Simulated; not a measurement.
Input for the program: R-PBE0/def2-TZVPPD on H2S (SMILES S) with ghost functions, monomers drawn apart or pushed together. Files ending in .json are basis or fitting sets from the Basis Set Exchange.

Input:
```yaml
crystal:
  periodic: [false, false, false]
  atoms:
    - {symbol: S, position_ang: [0.82016333, 0.96490268, 4.54200572]}
    - {symbol: H, position_ang: [-0.15109578, 0.15505911, 4.99194841]}
    - {symbol: H, position_ang: [0.54204488, 0.69559310, 3.24063394]}
basis:
  gaussian:
    orbitals: def2-TZVPPD.json
    ghost_atoms:
      - {symbol: N, position_ang: [0.00620493, 0.16351925, 0.32505388]}
      - {symbol: H, position_ang: [-0.77720639, -0.46070694, 0.17008968]}
      - {symbol: H, position_ang: [-0.19302844, 1.03169110, -0.15879122]}
      - {symbol: H, position_ang: [0.82113218, -0.25261076, -0.11110566]}
hamiltonian:
  xc: {name: PBE0}
scf: {lower_state_search: off}
```

The head of its log:

```
WARN dft: RAYON_NUM_THREADS=2 ignored (pool sized by the plan → 2); use --threads N
Functional definition: PBE0
these checks for a lower state are left out or cut short: stability, starts, cluster_reference, orbital_swaps, neighbouring_geometries, increment
integrals: 0.06 GiB planned
807 factors; their error is unknown
mean field: 0.55 GiB planned
mean field evaluation 1: about -10864.0665 eV, gradient 1.2e1 eV
mean field evaluation 2: about -10864.2054 eV, gradient 1.1e1 eV
```

**Question.** Predict the final total energy.

**Answer.** -399.2634 hartree.
